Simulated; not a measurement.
## Rock-salt YN

Level of theory: PBE (plane waves, PAW).

Settings: plane-wave cutoff 520 eV, 12×12×12 k mesh, perturbation theory, force constants from a 4×4×4 q mesh, scalar-relativistic PAW data made under PBE.

Cell: relaxed at this level.

```yaml
zone-centre TO phonon frequency: 166 cm⁻¹
zero_point_energy: 0.053 eV/atom
```

The program is an electronic-structure code.
